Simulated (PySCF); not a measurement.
# 2-cyclopenten-1-ol: runs on many settings

Aim: see how 2-cyclopenten-1-ol (`O[C@H]1C=CCC1`) answers to the choice of functional, basis, grid and SCF options, and what happens with inputs that are wrong on purpose.

The runs use PySCF 2.14.0, with density-fitted response routines of our own; the level of theory stands in each step. All values are computed, except where a source is named. Atoms are numbered from 0 throughout.

## Step 1: The starting structure

14 atoms, charge 0, multiplicity 1; geometry from: GFN2-xTB.

Bonds of the start (Å): O0–C1 1.41, C1–C2 1.51, C2–C3 1.32, C3–C4 1.50, C4–C5 1.54, C5–C1 1.54, O0–H6 0.96, C1–H7 1.11, C2–H8 1.08, C3–H9 1.08, C4–H10 1.09, C4–H11 1.09, C5–H12 1.09, C5–H13 1.09.

## Step 2: Spin-spin couplings: X3LYP/6-31++G**

The job: settings as JSON, then the geometry in Å.

```
{"job": {"kind": "j", "xc": "X3LYP", "basis": "6-31++G**"}, "charge": 0, "multiplicity": 1}
O      2.054176    -0.717031    -0.279772
C      0.937197    -0.191821     0.410743
C      0.489929     1.159022    -0.086079
C     -0.795650     1.177107    -0.388413
C     -1.457738    -0.143419    -0.145300
C     -0.284937    -1.091363     0.152733
H      2.773107    -0.077798    -0.238384
H      1.176173    -0.132030     1.488259
H      1.180983     1.981719    -0.163380
H     -1.351715     2.026295    -0.747915
H     -2.045972    -0.466365    -1.005439
H     -2.137279    -0.068227     0.708041
H     -0.486919    -1.753590     0.991325
H     -0.052033    -1.702973    -0.718586
```

Level: X3LYP/6-31++G** indirect spin-spin coupling, non-relativistic, gas phase.

Run with:

```
$ OMP_NUM_THREADS=1 python probes_run.py task.json out
```

One launch serves the whole session: the jobs run in the order shown.

Standard output:

```text
coarse grid: 11480 points
cycle   1  E = -270.3784367110  dE =  8.358e-01  |g| = 6.802e-01  |ddm| = 4.362e+00
cycle   2  E = -270.2555178044  dE =  1.229e-01  |g| = 1.046e+00  |ddm| = 1.707e+01
cycle   3  E = -270.4769932103  dE = -2.215e-01  |g| = 1.060e-01  |ddm| = 1.388e+01
cycle   4  E = -270.4790917654  dE = -2.099e-03  |g| = 4.238e-02  |ddm| = 3.957e-01
cycle   5  E = -270.4795289612  dE = -4.372e-04  |g| = 6.833e-03  |ddm| = 1.859e-01
cycle   6  E = -270.4795372711  dE = -8.310e-06  |g| = 3.331e-03  |ddm| = 3.967e-02
cycle   7  E = -270.4795399680  dE = -2.697e-06  |g| = 7.358e-04  |ddm| = 9.910e-03
final grid: 110224 points
cycle   8  E = -270.4310978000  dE = -2.647e-05  |g| = 5.789e-03  |ddm| = 2.253e-01
cycle   9  E = -270.4310913101  dE =  6.490e-06  |g| = 7.731e-03  |ddm| = 7.170e-02
cycle  10  E = -270.4311067254  dE = -1.542e-05  |g| = 7.947e-04  |ddm| = 3.869e-02
cycle  11  E = -270.4311068619  dE = -1.365e-07  |g| = 2.733e-04  |ddm| = 4.648e-03
cycle  12  E = -270.4311068802  dE = -1.834e-08  |g| = 4.926e-05  |ddm| = 9.518e-04
cycle  13  E = -270.4311068806  dE = -3.993e-10  |g| = 3.041e-05  |ddm| = 2.386e-04
converged SCF energy = -270.4311068806

Indirect spin-spin couplings (Hz)
  i      j    bonds     total        FC       PSO       DSO        SD
  0 O    1 C    1      9.316    10.328    -0.880    -0.132         -
  0 O    2 C    2      0.208    -0.425     0.635    -0.001         -
  0 O    3 C    3     -1.162    -1.181    -0.020     0.039         -
  0 O    4 C    3     -1.559    -1.629     0.036     0.034         -
  0 O    5 C    2     -9.002    -9.060     0.068    -0.011         -
  0 O    6 H    1    -86.587   -75.641   -10.530    -0.416         -
  0 O    7 H    2     -4.195    -3.937    -0.383     0.126         -
  0 O    8 H    3     -0.445    -0.384    -0.124     0.062         -
  0 O    9 H    4      0.389     0.309    -0.119     0.199         -
  0 O   11 H    4     -2.182    -2.276    -0.107     0.201         -
  0 O   12 H    3     -0.770    -0.743    -0.152     0.125         -
  0 O   13 H    3     -6.277    -6.075    -0.049    -0.153         -
  1 C    2 C    1     63.102    64.046    -1.227     0.282         -
  1 C    3 C    2      5.321     5.494    -0.194     0.021         -
  1 C    4 C    2      4.502     4.642    -0.183     0.042         -
  1 C    5 C    1     61.670    61.985    -0.589     0.273         -
  1 C    6 H    2     -1.244    -1.332     0.530    -0.442         -
  1 C    7 H    1    161.660   160.459     0.000     1.202         -
  1 C    8 H    2      4.786     4.952     0.012    -0.178         -
  1 C    9 H    3      8.900     9.091     0.277    -0.469         -
  1 C   10 H    3      3.082     3.216     0.202    -0.336         -
  1 C   11 H    3     -0.343    -0.294     0.111    -0.160         -
  1 C   12 H    2     -1.420    -1.308    -0.100    -0.012         -
  1 C   13 H    2     -5.404    -5.498     0.032     0.061         -
  2 C    3 C    1     92.410   100.417    -8.214     0.206         -
  2 C    4 C    2      2.249     2.460    -0.206    -0.004         -
  2 C    5 C    2      4.398     4.488    -0.121     0.031         -
  2 C    6 H    3      0.865     0.845    -0.072     0.092         -
  2 C    7 H    2     -1.889    -1.820    -0.057    -0.013         -
  2 C    8 H    1    171.008   170.042     0.027     0.938         -
  2 C    9 H    2      0.108     1.754    -1.132    -0.513         -
  2 C   10 H    3      7.869     8.144     0.155    -0.431         -
  2 C   11 H    3      8.117     8.381     0.061    -0.325         -
  2 C   12 H    3      4.482     4.717     0.169    -0.404         -
  2 C   13 H    3     -0.213    -0.078     0.078    -0.213         -
  3 C    4 C    1     55.438    56.348    -1.136     0.227         -
  3 C    5 C    2      1.282     1.362    -0.107     0.027         -
  3 C    6 H    4     -0.458    -0.322     0.226    -0.362         -
  3 C    7 H    3      6.190     6.444     0.053    -0.307         -
  3 C    8 H    2      0.678     2.343    -1.147    -0.518         -
  3 C    9 H    1    170.293   169.492    -0.055     0.856         -
  3 C   10 H    2     -6.466    -6.325    -0.014    -0.127         -
  3 C   11 H    2     -8.335    -8.332     0.091    -0.095         -
  3 C   12 H    3      4.215     4.454     0.173    -0.412         -
  3 C   13 H    3      0.945     1.068     0.091    -0.214         -
  4 C    5 C    1     52.133    51.897     0.009     0.227         -
  4 C    6 H    4      0.378     0.531     0.290    -0.443         -
  4 C    7 H    3      0.044     0.132     0.123    -0.212         -
  4 C    8 H    3      8.912     9.136     0.305    -0.529         -
  4 C    9 H    2      5.489     5.705     0.095    -0.312         -
  4 C   10 H    1    150.160   148.522     0.777     0.861         -
  4 C   11 H    1    149.371   147.669     0.825     0.878         -
  4 C   12 H    2     -1.415    -1.417     0.143    -0.141         -
  4 C   13 H    2     -3.343    -3.367     0.113    -0.088         -
  5 C    6 H    3      8.433     8.663     0.468    -0.698         -
  5 C    7 H    2      0.327     0.428    -0.039    -0.061         -
  5 C    8 H    3      4.576     4.743     0.319    -0.486         -
  5 C    9 H    3      5.273     5.424     0.329    -0.480         -
  5 C   10 H    2     -2.653    -2.666     0.144    -0.131         -
  5 C   11 H    2     -1.951    -1.936     0.098    -0.112         -
  5 C   12 H    1    150.451   148.820     0.724     0.907         -
  5 C   13 H    1    154.526   152.989     0.572     0.965         -
  6 H    7 H    3     -0.290    -0.058     0.756    -0.988         -
  6 H    8 H    4      0.356    -0.071    -0.887     1.314         -
  6 H    9 H    5     -0.337     0.111     0.855    -1.302         -
  6 H   10 H    5     -0.421     0.098     1.094    -1.613         -
  6 H   11 H    5     -0.592    -0.062     1.182    -1.711         -
  6 H   12 H    4     -0.984    -0.217     1.686    -2.453         -
  6 H   13 H    4     -0.160     0.675     1.840    -2.675         -
  7 H    8 H    3      1.810     2.031     0.630    -0.850         -
  7 H    9 H    4     -2.392    -1.768     1.145    -1.769         -
  7 H   10 H    4      2.254     2.862     1.343    -1.951         -
  7 H   11 H    4      2.421     2.562     0.246    -0.386         -
  7 H   12 H    3      7.732     7.526    -0.321     0.528         -
  7 H   13 H    3      4.733     5.507     1.551    -2.324         -
  8 H    9 H    3      5.871     6.442     0.433    -1.004         -
  8 H   10 H    4     -2.885    -2.218     1.251    -1.918         -
  8 H   11 H    4     -3.892    -3.240     1.171    -1.823         -
  8 H   12 H    4     -0.635     0.026     1.338    -2.000         -
  8 H   13 H    4     -0.409     0.170     1.155    -1.734         -
  9 H   10 H    3      3.082     3.258     0.526    -0.702         -
  9 H   11 H    3      2.343     2.638     0.735    -1.030         -
  9 H   12 H    4     -0.525     0.110     1.327    -1.962         -
  9 H   13 H    4     -0.628    -0.081     1.101    -1.648         -
 10 H   11 H    2    -17.866   -17.495     1.856    -2.227         -
 10 H   12 H    3      0.689     1.240     1.097    -1.648         -
 10 H   13 H    3      9.734     9.548    -0.259     0.445         -
 11 H   12 H    3      8.805     8.654    -0.174     0.325         -
 11 H   13 H    3      6.196     6.977     1.572    -2.354         -
 12 H   13 H    2    -14.787   -14.416     1.711    -2.082         -
```

It took 17 s on 1 thread, shared host.

This basis has no tight s functions, so the Fermi-contact terms are rough.

Couplings of 1 Hz or more, nine at most for each number of bonds (isotopes 13C, 1H, 17O):

| pair | bonds | J (Hz) | Fermi contact (Hz) | dihedral (°) |
| --- | --- | --- | --- | --- |
| C2–H8 | 1 | 171.0 | 170.0 | – |
| C3–H9 | 1 | 170.3 | 169.5 | – |
| C1–H7 | 1 | 161.7 | 160.5 | – |
| C5–H13 | 1 | 154.5 | 153.0 | – |
| C5–H12 | 1 | 150.5 | 148.8 | – |
| C4–H10 | 1 | 150.2 | 148.5 | – |
| C4–H11 | 1 | 149.4 | 147.7 | – |
| C2–C3 | 1 | 92.4 | 100.4 | – |
| O0–H6 | 1 | -86.6 | -75.6 | – |
| H10–H11 | 2 | -17.9 | -17.5 | – |
| H12–H13 | 2 | -14.8 | -14.4 | – |
| O0–C5 | 2 | -9.0 | -9.1 | – |
| C3–H11 | 2 | -8.3 | -8.3 | – |
| C3–H10 | 2 | -6.5 | -6.3 | – |
| C4–H9 | 2 | 5.5 | 5.7 | – |
| C1–H13 | 2 | -5.4 | -5.5 | – |
| C1–C3 | 2 | 5.3 | 5.5 | – |
| C1–H8 | 2 | 4.8 | 5.0 | – |
| H10–H13 | 3 | 9.7 | 9.5 | 19 |
| C4–H8 | 3 | 8.9 | 9.1 | -179 |
| C1–H9 | 3 | 8.9 | 9.1 | 179 |
| H11–H12 | 3 | 8.8 | 8.7 | 18 |
| C5–H6 | 3 | 8.4 | 8.7 | 171 |
| C2–H11 | 3 | 8.1 | 8.4 | 110 |
| C2–H10 | 3 | 7.9 | 8.1 | -131 |
| H7–H12 | 3 | 7.7 | 7.5 | -19 |
| O0–H13 | 3 | -6.3 | -6.1 | -17 |
| H8–H11 | 4 | -3.9 | -3.2 | – |
| H8–H10 | 4 | -2.9 | -2.2 | – |
| H7–H11 | 4 | 2.4 | 2.6 | – |
| H7–H9 | 4 | -2.4 | -1.8 | – |
| H7–H10 | 4 | 2.3 | 2.9 | – |
| O0–H11 | 4 | -2.2 | -2.3 | – |

The spin-dipole term was not solved, so all couplings lack that part.

The response was solved for the nuclei of C, H alone, so couplings that need other nuclei can be missing.

Quadrupole couplings from the field gradients of the same density:

| atom | isotope | eQq/h (MHz) | η |
| --- | --- | --- | --- |
| O0 | 17O | 10.7 | 0.84 |

[end of part 1 of 2]
